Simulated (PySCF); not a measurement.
Match the calculated data to a structure.

All candidates are C5H6.

* Triplet: lowest triplet excitation (Tamm–Dancoff): 2.83 eV [TDA PBE0/def2-SVPD]
* Dipole: 0.52 D [PBE0/def2-SVPD]
* UV, first state: lowest singlet excitation: 5.10 eV (243 nm, f = 0.358) [TDDFT PBE0/def2-SVPD]
* Rotational structure: rotational constants A, B, C: 15.764, 3.603, 2.990 GHz [GFN2-xTB]
* Polarisability: 61.9 au [PBE0/def2-SVPD]

The electronic properties come from PySCF, for the isolated species, density fitting. Levels stand in brackets. The structure is a single GFN2-xTB conformer in the gas phase; no vibrational or solvent corrections.

**Question.** Which candidate is it?
A. `C=CC1=CC1`
B. `C#C/C=C/C`
C. `C=C=C=CC`

**Answer.** A. It is `C=CC1=CC1`. Numbering: `[CH2:1]=[CH:2][C:3]1=[CH:4][CH2:5]1`. Its formula, C5H6, gives 3 degrees of unsaturation: 1 ring and 2 π bonds in the structure found. S1 is mainly HOMO→LUMO (weight 0.95); the largest Löwdin shares of the orbital it empties are 0.26 on an alkene CH carbon, 0.19 on the fully substituted alkene carbon, 0.17 on the terminal =CH2 carbon and 0.12 on the allylic carbon, of the orbital it fills 0.28 on the terminal =CH2 carbon, 0.23 on an alkene CH carbon, 0.18 on an alkene CH carbon and 0.15 on the fully substituted alkene carbon. The optimised geometry has point group Cs and is an asymmetric top.

The others, at the same levels:
- `C=C=C=CC` fails: its computed lowest singlet excitation is 4.23 eV (293 nm, f = 0.000) (against 5.10 eV), static isotropic polarisability is 72.2 au (against 61.9 au) and rotational constant A is 29.925 GHz (against 15.764 GHz).
- `C#C/C=C/C` fails: its computed lowest singlet excitation is 5.51 eV (225 nm, f = 0.000) (against 5.10 eV), lowest triplet excitation (Tamm–Dancoff) is 3.43 eV (against 2.83 eV) and rotational constant A is 38.662 GHz (against 15.764 GHz).

Each candidate is one conformer, not necessarily the lowest. The conformers computed, where there is a choice (atom-mapped SMILES and torsion angles):
- `[CH2:1]=[CH:2][C:3]1=[CH:4][CH2:5]1`: C1–C2–C3–C4 180°

Timing: 3 timed runs behind this (TDDFT PBE0/def2-SVPD; inputs of 11 atoms) took 7.1 to 21 s of wall time each, on one thread of Intel Xeon 6975P-C (where recorded). Some hosts were shared, so the times are rough.
